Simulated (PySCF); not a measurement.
`Cc1ccco1`: 4 charge schemes on one density

C5H6O.
SMILES with atom numbers: `[CH3:1][c:2]1[cH:3][cH:4][cH:5][o:6]1` (hydrogens: H7, H8, H9 on C1; H10 on C3; H11 on C4; H12 on C5)

Geometry (PBE0-D3(BJ)/def2-TZVP, Å), atoms numbered from 1 in this order:
```xyz
12
C5H6O angstrom
C      1.6222    0.1135    0.9968
C      0.3629    0.0275    0.2295
C     -0.2709   -0.9832   -0.4162
C     -1.4554   -0.4242   -0.9853
C     -1.4525    0.8825   -0.6394
O     -0.3551    1.1718    0.0991
H      1.4480    0.5137    1.9990
H      2.3473    0.7654    0.5015
H      2.0635   -0.8781    1.0933
H      0.0680   -2.0051   -0.4803
H     -2.2062   -0.9302   -1.5712
H     -2.1263    1.7014   -0.8279
```

Density: PBE0/pcSseg-2 (PySCF); schemes: Mulliken, IAO, Hirshfeld and ESP-fitted. Isolated species at its PBE0-D3(BJ)/def2-TZVP geometry, gas phase.

Q: Which atoms carry the lowest charge in the Mulliken, IAO, Hirshfeld and ESP-fitted schemes?

A: The schemes don't all agree: Mulliken O6 (-0.340); IAO C1 (-0.447); Hirshfeld C1 (-0.125); ESP-fitted C1 (-0.844).

Q: For which atoms does the sign change between the 4 schemes (beyond +0.03 e in one, beyond −0.03 e in another)?

A: C5.

Q: Do the Mulliken, IAO, Hirshfeld and ESP-fitted schemes agree on where the charge is highest?

A: The schemes don't all agree: Mulliken C2 (+0.316); IAO C2 (+0.181); Hirshfeld H12 (+0.063); ESP-fitted C2 (+0.485).

Q: Give the atomic charges in each scheme.

A: In e:

| atom | environment | Mulliken | IAO | Hirshfeld | ESP-fitted |
| --- | --- | --- | --- | --- | --- |
| C1 | benzylic-type carbon | -0.036 | -0.447 | -0.125 | -0.844 |
| C2 | substituted aromatic carbon | +0.316 | +0.181 | +0.060 | +0.485 |
| C3 | aromatic CH carbon | -0.225 | -0.243 | -0.100 | -0.333 |
| C4 | aromatic CH carbon | -0.010 | -0.226 | -0.095 | -0.239 |
| C5 | aromatic CH next to a ring oxygen | +0.101 | -0.004 | -0.005 | -0.148 |
| O6 | furan-type oxygen | -0.340 | -0.252 | -0.075 | -0.171 |
| H7 | methyl hydrogen | +0.041 | +0.164 | +0.053 | +0.233 |
| H8 | methyl hydrogen | +0.043 | +0.163 | +0.053 | +0.234 |
| H9 | methyl hydrogen | +0.035 | +0.164 | +0.057 | +0.227 |
| H10 | aromatic hydrogen | +0.018 | +0.163 | +0.055 | +0.179 |
| H11 | aromatic hydrogen | +0.028 | +0.167 | +0.058 | +0.189 |
| H12 | aromatic hydrogen | +0.030 | +0.172 | +0.063 | +0.188 |

Mean size of the charges over all atoms: ESP-fitted 0.289 e, IAO 0.195 e, Mulliken 0.102 e, Hirshfeld 0.067 e. Each set sums to the total charge, 0, to within 0.001 e. The IAO scheme counts the electrons in orthogonalised intrinsic atomic orbitals, a minimal basis polarised so that it spans the occupied orbitals exactly. The Mulliken scheme gives each basis function's population to the atom it is centred on and halves the overlap population of two atoms between them.

Q: How closely do the schemes follow one another over all atoms?

A: Correlation coefficient and root-mean-square difference: IAO with Hirshfeld 0.99, 0.147 e; IAO with ESP-fitted 0.94, 0.158 e; Hirshfeld with ESP-fitted 0.91, 0.281 e; Mulliken with Hirshfeld 0.62, 0.123 e; Mulliken with IAO 0.62, 0.173 e; Mulliken with ESP-fitted 0.54, 0.292 e.

Q: Sum the charges by element, for elements with more than one atom.

A: 
```
element  atoms  Mulliken     IAO  Hirshfeld  ESP-fitted
      C      5    +0.145  -0.740     -0.264      -1.078
      H      6    +0.195  +0.992     +0.339      +1.250
```

Q: How many electrons does the Hirshfeld scheme count on O6?

A: Z − q = 8 − (-0.075) = 8.075.

The PBE0/pcSseg-2 NMR shielding run behind this (12 atoms in its input) took 35 s of wall time on one thread of Arm Neoverse V1, with a peak memory of 1.2 GiB. The host was shared with other jobs, which can slow a run.
